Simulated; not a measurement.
Saddle point of C₃H₆O, singlet (C₃H₆O (CC(C)=O) → C₃H₆O (C=C(C)O); bonds formed: H1–O5; bonds broken: H1–C2), PBE0-D4/def2-TZVP structure:

```tsv
atom	x (Å)	y (Å)	z (Å)
H1	-0.0783	1.3829	-1.1955
C2	0.7814	1.0902	-0.0279
C3	-0.1592	0.0688	-0.3060
C4	-0.5717	-1.0943	0.5125
O5	-0.7062	0.3052	-1.4388
H6	1.0719	1.3474	0.9858
H7	1.6193	1.0648	-0.7264
H8	0.2081	-1.8599	0.4629
H9	-0.6475	-0.7925	1.5594
H10	-1.5179	-1.5127	0.1739
```

Energies are electronic, without zero-point energy. Barriers and step energies count from the start structure reached by relaxing down the imaginary mode; all methods use the PBE0-D4 structures, on which another method's saddle can fall below an end. Computed with an electronic-structure code (basis: def2-TZVPP, with def2-QZVPP for the basis limit); correlated methods freeze the cores. B3LYP uses VWN-RPA correlation. Extrapolation: Hartree–Fock as exp(−7.88 √X), correlation as X^−2.97.

| method | barrier (kJ/mol) | step energy (kJ/mol) |
| --- | --- | --- |
| SPW92 | 225.6 | 34.3 |
| PBE-D4 | 250.1 | 46.7 |
| BLYP-D4 | 265.0 | 48.7 |
| r2SCAN-D4 | ? | 47.1 |
| B97M-V | 283.1 | 49.8 |
| PBE0-D4 | ? | 46.2 |
| B3LYP-D4 | 281.1 | 47.6 |
| r2SCAN0-D4 | 281.8 | 45.9 |
| BHLYP-D4 | 306.9 | 48.0 |
| CAM-B3LYP-D4 | 285.4 | 47.7 |
| wB97X-V | 287.8 | 52.9 |
| wB97M-V | 279.4 | 47.0 |
| B2PLYP | 283.8 | 49.2 |
| PBE-QIDH | 284.5 | 47.5 |
| RPA on PBE | 284.5 | 50.4 |
| HF | ? | 56.6 |
| MP2 | 280.5 | 46.9 |
| CCSD | 301.3 | 48.0 |
| CCSD(T) | 288.4 | 47.3 |

Fill in the withheld barriers. (An estimate is asked for; the value comes from the calculation.)

Computed: r2SCAN-D4 267.6; PBE0-D4 271.9; HF 351.9 kJ/mol. Each is the energy of the saddle less that of the start structure, by the same method.

For comparison, the barrier by CCSD(T) at an estimated basis limit (MP2 extrapolated from triple and quadruple zeta, plus CCSD(T) − MP2 in triple zeta) is 286.1 kJ/mol.

The T1 diagnostic stays at or below 0.018.

For scale, one of the runs: CCSD(T)/def2-TZVPP, 208 basis functions (an equivalent command: `dft run in.yaml --threads 4`). Hardware: 4 CPU threads, shared host. Wall time 37 s; peak host memory 3 GiB.
